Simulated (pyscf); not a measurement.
Single points on ωB97X-D3(BJ)/def2-SVP structures (PySCF, gas phase).

PBE/def2-TZVP puts the barrier over one high-lying saddle of CH₄ + HO–Zn–OH → H₃C–Zn–OH + H₂O (four-centre exchange; singlet surface; C–H, O–Zn broken, C–Zn, H–O formed) at 236.8 kJ/mol and the reaction energy at +46.0 kJ/mol, from the separated reactants. What do r²SCAN/def2-TZVP, B3LYP-D3(BJ)/def2-TZVP, ωB97M-D3(BJ)/def2-TZVP give on the same structures?

r²SCAN: ΔE‡ = 234.2 kJ/mol, ΔE = +51.8 kJ/mol; B3LYP-D3(BJ): ΔE‡ = 250.9 kJ/mol, ΔE = +50.6 kJ/mol; ωB97M-D3(BJ): ΔE‡ = 243.3 kJ/mol, ΔE = +46.3 kJ/mol. PBE's barrier lies among them. Its reaction energy matches one of them and lies within 5.8 kJ/mol of the others. On the product side the descent ends in an adduct with a O–Zn contact, 53.1 kJ/mol under the separated species and 251.3 kJ/mol under the saddle at ωB97X-D3(BJ)/def2-TZVP. What is counted as broken (O–Zn) persists as a longer contact in the product adduct; parting that adduct is a step of its own. Only this saddle was located. In it a methyl hydrogen is tipped towards Zn, and it lies very high for a step whose reverse is the hydrolysis of a zinc alkyl. An easier four-centre route is likely, so the heights compare the functionals on this saddle and aren't the reaction's lowest barrier. Elements up to Kr have no core potential and no relativistic terms here.
